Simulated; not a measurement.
I need a ranking of conformers of C3H7N, SMILES CCC=N. Use the program, Python API. Settings (for the species named): B3LYP, def2-SVP basis, multiplicity 1.

The script, `conformers_c3h7n.py`:
```python
"""Rank force-field conformers of C3H7N by single points."""

import dft as az
from rdkit import Chem
from rdkit.Chem import AllChem

BASIS = "def2-SVP"
FUNCTIONAL = "b3lyp"


def main() -> None:
    rd = Chem.AddHs(Chem.MolFromSmiles("CCC=N"))
    ids = list(AllChem.EmbedMultipleConfs(rd, numConfs=20, randomSeed=852, pruneRmsThresh=0.4))
    field = [energy for _, energy in AllChem.MMFFOptimizeMoleculeConfs(rd)]
    distinct = {round(e, 2): i for i, e in zip(ids, field)}
    chosen = sorted(distinct.items())[:3]
    found = []
    for force_field, index in chosen:
        mol = az.Crystal.molecule()
        for atom, xyz in zip(rd.GetAtoms(), rd.GetConformer(index).GetPositions()):
            mol = mol.atom(atom.GetSymbol(), xyz.round(5).tolist())
        base = mol.calculation().basis(gaussian=BASIS).functional(FUNCTIONAL)
        found.append(base.run(threads=1, backend="cpu").report["free_energy_ev"])
    print("conformer   MMFF (kcal/mol)   this level (kcal/mol)")
    for (force_field, index), e in zip(chosen, found):
        print(f"{index:9d} {force_field - chosen[0][0]:17.2f} {23.060548 * (e - min(found)):17.3f}")


if __name__ == "__main__":
    main()
```

```console
$ python conformers_c3h7n.py
conformer   MMFF (kcal/mol)   this level (kcal/mol)
        2              0.00             2.879
        1              0.48             0.000
```

These settings explore the input space; basis and method may be short of convergence. The conformers keep their force-field geometries. b3lyp holds the VWN-RPA fit, as in Gaussian; the form of ORCA and Turbomole is b3lyp5. Timing: 3.9 s on 1 thread of Arm Neoverse V2 (shared host), peak memory 0.27 GiB.
